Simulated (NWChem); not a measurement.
System: trifluoromethane (CHF3); SMILES C(F)(F)F

All runs: NWChem. All runs use the structure optimised with PBE0/def2-SVP. Level: PBE0/def2-SVP with SMD (1 M gas to 1 M solution), gas-phase geometry.

For solvent n-hexane:

```yaml
cavity-dispersion-structure term (kcal/mol): 0.8
dipole in solution (D): 1.64
```

Problem. How do the values read with solvent water instead?

Solution. The cavity-dispersion-structure term (kcal/mol) is 3.6 and the dipole in solution (D) is 1.82.
